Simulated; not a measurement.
Input file:

```yaml
crystal:
  periodic: [false, false, false]
  atoms:
    - {symbol: O, position_ang: [0.000000, 0.000000, 1.323100]}
    - {symbol: C, position_ang: [0.000000, 0.000000, 0.166400]}
    - {symbol: P, position_ang: [0.000000, 0.000000, -1.489500]}
basis:
  gaussian: {orbitals: cc-pVDZ, point_charges: [{charge: -1.00, position_ang: [4.384, 0.076, -0.666]}]}
magnetization: {spin_polarized: false, initial_magnetization: 3}
correlation: {method: mp2, electrons: outside_noble_gas}
scf: {lower_state_search: light}
output: {forces: true}
```

```sh
$ dft run in.yaml --threads 1 --pin off --events-out ev --progress --plain --max-ram 2393MiB
```

The program prints:

```
454 factors; integrals over basis functions are off by at most 1.3e-3 eV
mean field evaluation 1: about -12333.3051 eV, gradient 2.7e1 eV
mean field evaluation 2: about -12333.3113 eV, gradient 2.7e1 eV
mean field evaluation 4: about -12335.5455 eV, gradient 3.6e0 eV
mean field evaluation 8: about -12335.6204 eV, gradient 1.6e-1 eV
mean field evaluation 16: about -12335.5871 eV, gradient 3.9e-1 eV
mean field evaluation 32: about -12335.6212 eV, gradient 5.6e-2 eV
mean field evaluation 64: about -12335.6000 eV, gradient 1.1e-1 eV
mean field -12335.62129619 eV, -453.3257212507 hartree, gradient 2.2e-6 eV, S^2 3.750000; 8 other end points of the search recorded, 0 dependent functions left out
mean field evaluation 96: about -12335.8436 eV, gradient 3.1e0 eV
mean field evaluation 128: about -12335.9739 eV, gradient 5.6e-1 eV
7 core orbitals not correlated: weight in the atoms' cores, before any rotation towards them, 1.000 or more for the frozen orbitals, at most 0.000 for the correlated occupied ones
reference -12335.62129619 eV, -453.3257212507 hartree; 9, 6 occupied and 30, 33 virtual orbitals, 454 factors
second order -9.89215630 eV of doubles, -0.17511702 eV of singles
the calculation of the forces begins
Total energy: -12345.68856951 eV, -453.6956867212 hartree
Atom 0 at     0.000000     0.000000     1.323100 Å, force    -0.089328    -0.001549     6.269555 eV/Å
Atom 1 at     0.000000     0.000000     0.166400 Å, force     0.126819     0.002198    -1.448436 eV/Å
Atom 2 at     0.000000     0.000000    -1.489500 Å, force     0.072468     0.001256    -4.791056 eV/Å
Dipole moment:     0.126888     0.002200    -0.245901 e Å
```

Forces (eV/Å):
```
O   -0.089 -0.002  6.270
C    0.127  0.002 -1.448
P    0.072  0.001 -4.791
```

Ran on 1 thread of Arm Neoverse V1, shared host: 3 s wall, 0.09 GiB peak host memory.
